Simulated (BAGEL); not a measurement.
**C2H5F (SMILES CCF) at CASCI(10 orbitals)/def2-SVP (density fitting with svp-jkfit, 3 roots)**

What is the energy change on altering one bond length of C2H5F at CASCI(10 orbitals)/def2-SVP (density fitting with svp-jkfit, 3 roots)? 

The calculation is run with BAGEL 1.2.2.

### 1 Starting point

The species is C2H5F (8 atoms), meant as a singlet with charge 0. SMILES: `CCF`. Geometry: relaxed at PBE0-D4/def2-TZVP.

Bond lengths: C1–C2 1.504 Å, C2–F3 1.386 Å, C1–H4 1.093 Å, C1–H5 1.092 Å, C1–H6 1.091 Å, C2–H7 1.094 Å, C2–H8 1.094 Å. Some angles: C1–C2–F3 110.1°, C1–C2–H7 111.6°, C1–C2–H8 111.6°, F3–C2–H7 107.4°, F3–C2–H8 107.4°, C2–C1–H4 109.9°, C2–C1–H5 110.8°, C2–C1–H6 110.8°, H7–C2–H8 108.6°, H4–C1–H5 108.4°.

### 2 A single-point energy at CASCI(10 orbitals)/def2-SVP (density fitting with svp-jkfit, 3 roots)

Contents of calc.json:

```json
{ "bagel": [

{
  "title": "molecule",
  "basis": "svp",
  "df_basis": "svp-jkfit",
  "geometry": [
    { "atom": "C", "xyz": [    -0.81579477,     1.07128574,    -0.50002153 ] },
    { "atom": "C", "xyz": [     0.71507237,    -1.13213492,     0.43558187 ] },
    { "atom": "F", "xyz": [     3.14318146,    -0.35224495,     1.03273533 ] },
    { "atom": "H", "xyz": [    -2.72857555,     0.44862098,    -0.96867361 ] },
    { "atom": "H", "xyz": [     0.03514891,     1.88689154,    -2.19283820 ] },
    { "atom": "H", "xyz": [    -0.94542998,     2.53790219,     0.94448512 ] },
    { "atom": "H", "xyz": [     0.87683292,    -2.61065664,    -1.00117690 ] },
    { "atom": "H", "xyz": [    -0.10639158,    -1.95775627,     2.14446121 ] }
  ]
},

{
  "title": "hf"
},

{
  "title": "fci",
  "nstate": 3,
  "ncore": 11,
  "norb": 10,
  "dipoles": true
}

]}
```

The run is started by

```sh
$ BAGEL_NUM_THREADS=1 BAGEL calc.json > calc.out
```

Output:

```text
* using 1 threads per process

  ===============================================================
  ===============================================================

  *** Geometry ***

  { "atom" : "C", "xyz" : [     -0.815795,      1.071286,     -0.500022 ] },
  { "atom" : "C", "xyz" : [      0.715072,     -1.132135,      0.435582 ] },
  { "atom" : "F", "xyz" : [      3.143181,     -0.352245,      1.032735 ] },
  { "atom" : "H", "xyz" : [     -2.728576,      0.448621,     -0.968674 ] },
  { "atom" : "H", "xyz" : [      0.035149,      1.886892,     -2.192838 ] },
  { "atom" : "H", "xyz" : [     -0.945430,      2.537902,      0.944485 ] },
  { "atom" : "H", "xyz" : [      0.876833,     -2.610657,     -1.001177 ] },
  { "atom" : "H", "xyz" : [     -0.106392,     -1.957756,      2.144461 ] },

  Number of auxiliary basis functions:      317

  Since a DF basis is specified, we compute 2- and 3-index integrals:
    o Being stored without compression. Storage requirement is 0.011 GB

  Number of basis functions:       67
  Number of electrons      :       26

    * METHOD: MOLECULE                             0.09

  *** RHF ***

  === Nuclear Repulsion ===
    79.4159691696

      * DIIS with orbital gradients will be used.

  === RHF iteration (svp) ===
      0       -177.81705575          0.01822007           0.02
      1       -177.91758694          0.00901383           0.02
      2       -177.94248052          0.00186467           0.02
      3       -177.94377251          0.00058877           0.02
      4       -177.94387353          0.00008169           0.02
      5       -177.94387719          0.00001815           0.02
      6       -177.94387744          0.00000394           0.02
      7       -177.94387745          0.00000085           0.02
      8       -177.94387745          0.00000024           0.02
      9       -177.94387745          0.00000007           0.02
     10       -177.94387745          0.00000002           0.02
     11       -177.94387745          0.00000000           0.02
    * SCF iteration converged.

    * Permanent dipole moment:
           (    0.803443,     0.185647,     0.212611) a.u.

    * METHOD: HF                                   0.28

  ---------------------------
        FCI calculation
  ---------------------------

  Performs exactly the same way as Knowles & Handy 1984 CPL

  o alpha-beta strings
      length:            90
  o size of the space
      determinant space:  2025
      spin-adapted space: 825

  o single displacement lists (alpha)
      length:           810
  o single displacement lists (beta)
      length:           810
 Constructing space of all determinants that can formed by removing 1 electron from 2 alpha and 2 beta electrons.

 Space is made up of 4 determinants.
  o forming links

     guess   0:   closed 11........           open ..........
     guess   1:   closed 1.........           open .11.......
     guess   2:   closed .1........           open 1.1.......

  === FCI iteration ===

      0  0      -177.94387745     1.82e-03      0.00
      0  1      -177.48870239     2.15e-03      0.00
      0  2      -177.46569048     2.46e-03      0.00

      1  0      -177.94856686     1.93e-04      0.00
      1  1      -177.50218615     6.48e-04      0.00
      1  2      -177.48111931     6.36e-04      0.00

      2  0      -177.94861250     2.21e-05      0.00
      2  1      -177.50394562     3.21e-04      0.00
      2  2      -177.48324685     4.77e-04      0.00

      3  0      -177.94861303     2.57e-06      0.00
      3  1      -177.50427320     1.11e-04      0.00
      3  2      -177.48423667     2.24e-04      0.00

      4  0      -177.94861304     3.09e-07      0.00
      4  1      -177.50430617     2.93e-05      0.00
      4  2      -177.48437337     7.52e-05      0.00

      5  0      -177.94861304     3.47e-08      0.00
      5  1      -177.50430836     7.04e-06      0.00
      5  2      -177.48439105     2.60e-05      0.00

      6  0      -177.94861304     3.49e-09      0.00
      6  1      -177.50430846     1.52e-06      0.00
      6  2      -177.48439232     5.96e-06      0.00

      7  0      -177.94861304     3.91e-10      0.00
      7  1      -177.50430847     3.67e-07      0.00
      7  2      -177.48439241     1.82e-06      0.00

      8  0 *    -177.94861304     4.20e-11      0.00
      8  1      -177.50430847     1.19e-07      0.00
      8  2      -177.48439242     7.20e-07      0.00

      9  0 *    -177.94861304     4.01e-11      0.00
      9  1      -177.50430847     3.51e-08      0.00
      9  2      -177.48439242     2.67e-07      0.00

     10  0 *    -177.94861304     4.00e-11      0.00
     10  1      -177.50430847     1.11e-08      0.00
     10  2      -177.48439242     1.02e-07      0.00

     11  0 *    -177.94861304     3.95e-11      0.00
     11  1      -177.50430847     2.24e-09      0.00
     11  2      -177.48439242     2.41e-08      0.00

     12  0 *    -177.94861304     3.95e-11      0.00
     12  1      -177.50430847     3.61e-10      0.00
     12  2      -177.48439242     3.73e-09      0.00

     13  0 *    -177.94861304     3.93e-11      0.00
     13  1 *    -177.50430847     5.39e-11      0.00
     13  2      -177.48439242     5.60e-10      0.00

     14  0 *    -177.94861304     3.93e-11      0.00
     14  1 *    -177.50430847     5.39e-11      0.00
     14  2 *    -177.48439242     9.47e-11      0.00

     * ci vector, state   0, <S^2> = -0.0000
       22........     0.9982756111

     * ci vector, state   1, <S^2> = 0.0000
       2ab.......    -0.6645065962
       2ba.......    -0.6645065962
       2b.a......    -0.2058608204
       2a.b......    -0.2058608204
       2b...a....     0.0640735504
       2a...b....     0.0640735504
       2a.....b..    -0.0632349832
       2b.....a..    -0.0632349832

     * ci vector, state   2, <S^2> = 0.0000
       a2b.......     0.6429182273
       b2a.......     0.6429182273
       a2.b......     0.2186290914
       b2.a......     0.2186290914
       a2.....b..     0.1737577854
       b2.....a..     0.1737577854

    * Permanent dipole moment: state 0
           (    0.794148,     0.187952,     0.209222) a.u.

    * Permanent dipole moment: state 1
           (    0.018156,    -0.728773,     0.157078) a.u.

    * Permanent dipole moment: state 2
           (   -0.095770,    -0.764666,     0.128966) a.u.

    * Permanent dipole moment: states 1 0
           (    0.123427,    -0.081730,    -0.394794) a.u.

    * Permanent dipole moment: states 2 0
           (   -0.160878,    -0.327379,     0.017407) a.u.

    * Permanent dipole moment: states 2 1
           (   -0.004105,     0.002798,     0.013230) a.u.

    * METHOD: FCI                                  0.08

  ===============================================================
```

Run time: 0.58 s. Hardware: 1 thread of Arm Neoverse V1, shared host.

The roots found:

| excited state | energy (eV) |
| --- | --- |
| 1 | 12.090 |
| 2 | 12.632 |

### 3 The distorted shape

Contents of casci.json:

```json
{ "bagel" : [

{
  "title" : "molecule",
  "basis" : "svp",
  "df_basis" : "svp-jkfit",
  "angstrom" : false,
  "geometry" : [
    { "atom" : "C", "xyz" : [    -0.96887392,     1.29161647,    -0.59357809 ] },
    { "atom" : "C", "xyz" : [     0.71507237,    -1.13213492,     0.43558187 ] },
    { "atom" : "F", "xyz" : [     3.14318146,    -0.35224495,     1.03273533 ] },
    { "atom" : "H", "xyz" : [    -2.88165471,     0.66895171,    -1.06223017 ] },
    { "atom" : "H", "xyz" : [    -0.11793025,     2.10722226,    -2.28639476 ] },
    { "atom" : "H", "xyz" : [    -1.09850913,     2.75823291,     0.85092856 ] },
    { "atom" : "H", "xyz" : [     0.87683292,    -2.61065664,    -1.00117690 ] },
    { "atom" : "H", "xyz" : [    -0.10639158,    -1.95775627,     2.14446121 ] }
  ]
},

{ "title" : "hf" },

{ "title" : "fci", "nstate" : 3, "ncore" : 11, "norb" : 10, "dipoles" : true }

]}
```

The run is started by

```sh
$ BAGEL_NUM_THREADS=1 BAGEL casci.json > casci.out
```

Output:

```text
* using 1 threads per process

  ===============================================================
  ===============================================================

  *** Geometry ***

  { "atom" : "C", "xyz" : [     -0.968874,      1.291616,     -0.593578 ] },
  { "atom" : "C", "xyz" : [      0.715072,     -1.132135,      0.435582 ] },
  { "atom" : "F", "xyz" : [      3.143181,     -0.352245,      1.032735 ] },
  { "atom" : "H", "xyz" : [     -2.881655,      0.668952,     -1.062230 ] },
  { "atom" : "H", "xyz" : [     -0.117930,      2.107222,     -2.286395 ] },
  { "atom" : "H", "xyz" : [     -1.098509,      2.758233,      0.850929 ] },
  { "atom" : "H", "xyz" : [      0.876833,     -2.610657,     -1.001177 ] },
  { "atom" : "H", "xyz" : [     -0.106392,     -1.957756,      2.144461 ] },

  Number of auxiliary basis functions:      317

  Since a DF basis is specified, we compute 2- and 3-index integrals:
    o Being stored without compression. Storage requirement is 0.011 GB

  Number of basis functions:       67
  Number of electrons      :       26

    * METHOD: MOLECULE                             0.09

  *** RHF ***

  === Nuclear Repulsion ===
    76.9430663114

      * DIIS with orbital gradients will be used.

  === RHF iteration (svp) ===
      0       -177.81122196          0.01790099           0.02
      1       -177.90653876          0.00918040           0.02
      2       -177.93213595          0.00181456           0.02
      3       -177.93336461          0.00052904           0.02
      4       -177.93345105          0.00008036           0.02
      5       -177.93345470          0.00001823           0.02
      6       -177.93345497          0.00000693           0.02
      7       -177.93345499          0.00000154           0.02
      8       -177.93345499          0.00000031           0.02
      9       -177.93345499          0.00000012           0.02
     10       -177.93345499          0.00000004           0.02
     11       -177.93345499          0.00000001           0.02
    * SCF iteration converged.

    * Permanent dipole moment:
           (    0.789927,     0.189923,     0.207499) a.u.

    * METHOD: HF                                   0.28

  ---------------------------
        FCI calculation
  ---------------------------

  Performs exactly the same way as Knowles & Handy 1984 CPL

  o alpha-beta strings
      length:            90
  o size of the space
      determinant space:  2025
      spin-adapted space: 825

  o single displacement lists (alpha)
      length:           810
  o single displacement lists (beta)
      length:           810
 Constructing space of all determinants that can formed by removing 1 electron from 2 alpha and 2 beta electrons.

 Space is made up of 4 determinants.
  o forming links

     guess   0:   closed 11........           open ..........
     guess   1:   closed 1.........           open .11.......
     guess   2:   closed .1........           open 1.1.......

  === FCI iteration ===

      0  0      -177.93345499     2.11e-03      0.00
      0  1      -177.48262681     2.42e-03      0.00
      0  2      -177.46023843     2.67e-03      0.00

      1  0      -177.94030590     2.40e-04      0.00
      1  1      -177.49718627     5.73e-04      0.00
      1  2      -177.47944011     8.33e-04      0.00

      2  0      -177.94037639     2.87e-05      0.00
      2  1      -177.49871767     4.03e-04      0.00
      2  2      -177.48267535     4.98e-04      0.00

      3  0      -177.94037732     3.48e-06      0.00
      3  1      -177.49968362     2.96e-04      0.00
      3  2      -177.48388565     2.34e-04      0.00

      4  0      -177.94037733     4.94e-07      0.00
      4  1      -177.49988474     7.70e-05      0.00
      4  2      -177.48407240     9.24e-05      0.00

      5  0      -177.94037733     6.25e-08      0.00
      5  1      -177.49990060     2.41e-05      0.00
      5  2      -177.48410385     3.99e-05      0.00

      6  0      -177.94037733     6.63e-09      0.00
      6  1      -177.49990217     8.54e-06      0.00
      6  2      -177.48410967     1.89e-05      0.00

      7  0      -177.94037733     7.26e-10      0.00
      7  1      -177.49990232     1.97e-06      0.00
      7  2      -177.48411125     9.98e-06      0.00

      8  0 *    -177.94037733     8.83e-11      0.00
      8  1      -177.49990232     4.51e-07      0.00
      8  2      -177.48411152     2.65e-06      0.00

      9  0 *    -177.94037733     8.81e-11      0.00
      9  1      -177.49990232     1.26e-07      0.00
      9  2      -177.48411154     8.58e-07      0.00

     10  0 *    -177.94037733     8.81e-11      0.00
     10  1      -177.49990232     3.77e-08      0.00
     10  2      -177.48411154     2.12e-07      0.00

     11  0 *    -177.94037733     8.81e-11      0.00
     11  1      -177.49990232     1.21e-08      0.00
     11  2      -177.48411154     3.72e-08      0.00

     12  0 *    -177.94037733     8.81e-11      0.00
     12  1      -177.49990232     3.89e-09      0.00
     12  2      -177.48411154     6.97e-09      0.00

     13  0 *    -177.94037733     8.80e-11      0.00
     13  1      -177.49990232     9.19e-10      0.00
     13  2      -177.48411154     1.72e-09      0.00

     14  0 *    -177.94037733     8.79e-11      0.00
     14  1      -177.49990232     1.64e-10      0.00
     14  2      -177.48411154     5.59e-10      0.00

     15  0 *    -177.94037733     8.52e-11      0.00
     15  1 *    -177.49990232     2.43e-11      0.00
     15  2      -177.48411154     1.40e-10      0.00

     16  0 *    -177.94037733     8.52e-11      0.00
     16  1 *    -177.49990232     2.43e-11      0.00
     16  2 *    -177.48411154     2.82e-11      0.00

     * ci vector, state   0, <S^2> = -0.0000
       22........    -0.9972790145

     * ci vector, state   1, <S^2> = -0.0000
       2ab.......     0.6518698259
       2ba.......     0.6518698259
       2a.b......     0.2111842972
       2b.a......     0.2111842972
       2a.....b..    -0.1471012742
       2b.....a..    -0.1471012742

     * ci vector, state   2, <S^2> = 0.0000
       a2b.......    -0.6272741640
       b2a.......    -0.6272741640
       a2.b......    -0.2882046737
       b2.a......    -0.2882046737
       a2.....b..     0.0845172709
       b2.....a..     0.0845172709
       2a..b.....     0.0711712385
       2b..a.....     0.0711712385

    * Permanent dipole moment: state 0
           (    0.777010,     0.195974,     0.202205) a.u.

    * Permanent dipole moment: state 1
           (    0.119961,    -0.697218,     0.182465) a.u.

    * Permanent dipole moment: state 2
           (    0.078940,    -0.919363,     0.215576) a.u.

    * Permanent dipole moment: states 1 0
           (   -0.159097,    -0.342453,     0.021730) a.u.

    * Permanent dipole moment: states 2 0
           (    0.158517,    -0.105561,    -0.507893) a.u.

    * Permanent dipole moment: states 2 1
           (    0.032991,    -0.021677,    -0.105828) a.u.

    * METHOD: FCI                                  0.09

  ===============================================================
```

Wall time 0.58 s (1 thread of Arm Neoverse V1, shared host).

The roots found:

| excited state | energy (eV) |
| --- | --- |
| 1 | 11.986 |
| 2 | 12.416 |

### 4 Results

Level: CASCI(10 orbitals)/def2-SVP (density fitting with svp-jkfit, 3 roots), 11 inactive orbitals.

| quantity | value |
| --- | --- |
| first shape: energy of the lowest of 3 roots | -177.94861 Eh |
| first shape: dipole moment (lowest root) | 2.14 D |
| first shape: lowest excitation energy | 12.09 eV |
| distorted shape: energy of the lowest of 3 roots | -177.94038 Eh |
| distorted shape: dipole moment (lowest root) | 2.10 D |
| distorted shape: lowest excitation energy | 11.99 eV |
| energy change with the C1–C2 bond stretched from 1.504 to 1.654 Å | 0.224 eV |

With the C1–C2 bond stretched from 1.504 to 1.654 Å the energy rises by 0.22 eV (5.2 kcal/mol). The first shape isn't relaxed at this level, so the change isn't measured from a minimum. The basis has no diffuse functions, so Rydberg states are missing or pushed up, and the true lowest state may lie lower.
